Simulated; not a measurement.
Species: C$_{3}$H$_{6}$, charge 0, singlet. C3H6 (prop-1-ene, SMILES C(=C)C).
B3LYP-D3(BJ)/def2-TZVP minimum from the program:
```
C
C 1 1.3267
H 2 1.0824 1 121.67
H 2 1.0845 3 116.84 1 180.00
H 1 1.0871 2 118.81 3 0.00
C 1 1.4957 5 116.00 2 180.00
H 6 1.0909 1 111.47 5 -180.00
H 6 1.0939 7 108.29 1 -122.37
H 6 1.0939 7 108.29 8 -115.25
```

Total energies in hartree. Radicals and triplets start from unrestricted determinants; spin-orbit coupling is neglected. Cores are frozen in correlated methods. No relativity. For partners of very few electrons the exact lower level stands in for a higher one.

```tsv
species	HF/cc-pVTZ	CCSD(T)/cc-pVTZ	HF/cc-pVQZ	CCSD(T)/cc-pVQZ	CCSD(T)/cc-pVDZ	CCSDT(Q)/cc-pVDZ
1: C3H6 (SMILES C=CC)	-117.11649	-117.68229	-117.12419	-117.71699	-117.55627	-117.55799
2: C (triplet)	-37.69157	-37.78076	-37.69331	-37.78654	-37.76038	-37.76071
3: H (doublet)	-0.49981	-0.49981	-0.49995	-0.49995	-0.49928	-0.49928
```

Question: Work out the enthalpy of formation at 298 K (by atomisation, with harmonic B3LYP-D3(BJ) thermal terms and the atoms' measured values of the G2/97 table; no spin-orbit terms) in kJ/mol: take Hartree-Fock from cc-pVQZ, extrapolate the CCSD(T) correlation energy as X^-3 (X = 3, 4), and add CCSDT(Q) - CCSD(T) in cc-pVDZ. The further terms named in the bracket sum to +1.37995 hartree. 1 hartree = 2625.5 kJ/mol.

Answer: 
Species 1: correlation (64·(-0.59280) - 27·(-0.56580))/37 = -0.61250; step -0.00172; E1 = -117.12419 + (-0.61250) + (-0.00172) = -117.73841
Species 2: correlation (64·(-0.09323) - 27·(-0.08919))/37 = -0.09618; step -0.00033; E2 = -37.69331 + (-0.09618) + (-0.00033) = -37.78982
Species 3: correlation (64·(0.00000) - 27·(0.00000))/37 = 0.00000; step +0.00000; E3 = -0.49995 + (0.00000) + (+0.00000) = -0.49995
+1·E1 -3·E2 -6·E3 +1.37995 = 0.01070 hartree = 28.1 kJ/mol. Measured: 4.9 kcal/mol, 20.4 kJ/mol (Active Thermochemical Tables 1.112 (ions: stationary electron), as tabulated in the package chemicals); atomic spin-orbit terms, which the calculations lack, would raise the computed values. The composite differs from it by +7.7 kJ/mol; core, relativistic and spin-orbit terms are not in it.
